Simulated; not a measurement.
Seven cases of atomisation energy of first-row species (electronic energies, kcal/mol); geometries: B3LYP-D3(BJ)/def2-TZVP. The cases were drawn at random from those of this class that have a high level and all functionals, leaving out states under which another spin lies or may lie. Left out are anions, K, Ca, elements past Kr, ionisation of Li, Na and Mg, pi-pi* triplets of linear molecules and other triplets made from a closed-shell parent. Runs that doubt their state, and full CI more than 15 mEh from coupled cluster, are set aside; a case stays where another high level and all functionals remain. AFQMC serves as high level only in triple zeta or larger, with a steady walk, a bar under 0.8 kcal/mol and agreement with other high levels or trials where they ran; where none ran, an unstable determinant or (outside 3d species) a high T1 diagnostic also bars it, so strongly correlated cases are thinned. No case was kept or dropped by the size of a functional's miss. High levels with a bar over 0.5 kcal/mol are left out too, and the seventh case lies inside the range of the six. Affinities count positive where energy is released, gaps as the second state minus the first. PBE is by the program in def2-TZVPD. High levels: P = CCSD(T)/CBS(aug-cc-pVTZ,aug-cc-pVQZ) + [CCSDT(Q) - CCSD(T)]/aug-cc-pVDZ + core + X2C; Q = CCSD(T)/CBS(cc-pVQZ,cc-pV5Z) + [CCSDT(Q) - CCSD(T)]/cc-pVDZ + core + X2C; R = CCSD(T)/CBS(cc-pVTZ,cc-pVQZ) + [CCSDT(Q) - CCSD(T)]/cc-pVDZ + core + X2C. Open shells are spin-unrestricted; no spin-orbit coupling. CBS(X,Y): correlation extrapolated as X^-3, Hartree-Fock from the larger set (Q,5: extrapolated as (X+1)exp(-9√X)). A bracket is a step between two methods taken in the basis named. The functionals are non-relativistic, so their misses hold any scalar relativity. '+ core + X2C': CCSD(T) terms for core correlation (cc-pwCVTZ) and scalar relativity (cc-pVTZ-DK). For partners of very few electrons the exact lower level stands in for a higher one. The UHF reference of C2H3O ([CH2]C=O, doublet) is spin-contaminated (<S^2> up to 0.18 over the pure value in the sets run).

| case | PBE | level | high level |
|---|---|---|---|
| C2H3O (SMILES C(=O)[CH2], doublet) | 596.3 | P | 575.9 |
| C3H4N2 (SMILES c1[nH]ccn1) | 993.9 | R | 951.6 |
| C3H7N (SMILES NC1CC1) | 1044.1 | R | 1023.1 |
| C3H4 (propa-1,2-diene, SMILES C=C=C) | 723.4 | Q | 703.9 |
| BNH2F (SMILES FB[NH], doublet) | 448.7 | R | 433.3 |
| C2H6N (SMILES C[N]C, doublet) | 786.1 | R | 769.1 |
| C2H5O (SMILES O(C)[CH2], doublet) | 710.8 | R | withheld |

### Question
Fit a straight line from PBE to the high level over the first six rows by least squares, predict the seventh, and compare with the calculation.

### Answer
Means: PBE 765.42, high level 742.82. Sxx = 260972, Sxy = 254250, slope 0.9742, intercept -2.85 kcal/mol; residual standard deviation 8.9 kcal/mol. Seventh row: 0.9742·(710.8) -2.85 = 689.6 kcal/mol. The calculation gave 695.8 kcal/mol: the line differs from it by -6.2, PBE itself by +15.0.
